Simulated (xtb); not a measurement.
xtb input:

```bash
xtb mol.xyz --gfn 2 --sp --chrg 1 --uhf 0
```
mol.xyz:
```
7

C     -0.03415619     1.19399997    -0.12080902
S     -0.02347166    -0.61225806     0.14914978
H      1.25486952    -0.89535581    -0.19243828
H     -1.07686297     1.49906130    -0.05446919
H      0.53441517     1.62178100     0.70286010
H      0.40044527     1.43812083    -1.08501611
H     -0.53238339    -1.03147827    -1.03247883
```

Question: Predict the final energy.

Answer: -7.45062 Eh (GFN2-xTB).
